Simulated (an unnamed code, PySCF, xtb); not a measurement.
Pair of molecules: CH4 (SMILES C) (first 5 atoms) with C2H4 (SMILES C=C); geometry from B3LYP-D3(BJ)/def2-TZVP, rigid monomers moved along the line of their centres of mass till C1···H10 is 4.18 Å.
(charge 0, multiplicity 1):
```tsv
atom	x (Å)	y (Å)	z (Å)
C	-0.0239	0.0088	-0.1042
H	-0.3670	1.0058	-0.3776
H	0.8961	0.0877	0.4735
H	-0.7879	-0.4864	0.4934
H	0.1627	-0.5701	-1.0077
C	0.2528	-0.6369	4.9350
C	-0.1841	0.6115	4.8646
H	0.4296	-1.1262	5.8852
H	0.4518	-1.2205	4.0445
H	-0.3603	1.0993	3.9139
H	-0.3833	1.1961	5.7547
```

Monomers are frozen at their geometry in the pair; levels with a basis set take the counterpoise correction.

Frozen-core correlation. CBS(a, b) extrapolates the correlation energy as X⁻³ and adds the Hartree–Fock energy of set b. Rows in 6-31G* carry no dispersion term and start afresh at each structure (6-31G* with six Cartesian d functions). MP2/6-31G* freezes PySCF's default core.

Run with the unnamed code (Gaussian orbitals); PySCF for 6-31G* rows, the dispersion terms; xtb for the GFN methods.

```json
[
 {"level": "GFN-FF", "interaction energy (kcal/mol)": "-0.25"},
 {"level": "PBE-D3(BJ)/def2-TZVPPD", "interaction energy (kcal/mol)": "-0.37"},
 {"level": "r2SCAN-D4/def2-TZVPPD", "interaction energy (kcal/mol)": "-0.25"},
 {"level": "PBE0/def2-TZVPPD", "interaction energy (kcal/mol)": "-0.11"},
 {"level": "wB97M-V/def2-TZVPPD", "interaction energy (kcal/mol)": "-0.25"},
 {"level": "MP2/6-31G*", "interaction energy (kcal/mol)": "-0.12"},
 {"level": "MP2/aug-cc-pVDZ", "interaction energy (kcal/mol)": "-0.24"},
 {"level": "SCS-MP2/aug-cc-pVTZ", "interaction energy (kcal/mol)": "[?]"},
 {"level": "MP2/CBS(aug-cc-pVDZ, aug-cc-pVTZ) + ΔCCSD(T)/aug-cc-pVDZ", "interaction energy (kcal/mol)": "-0.26"}
]
```

Q: Complete the blanks.

A: 
- SCS-MP2/aug-cc-pVTZ, interaction energy (kcal/mol): -0.20

The unnamed code is a first-principles code.
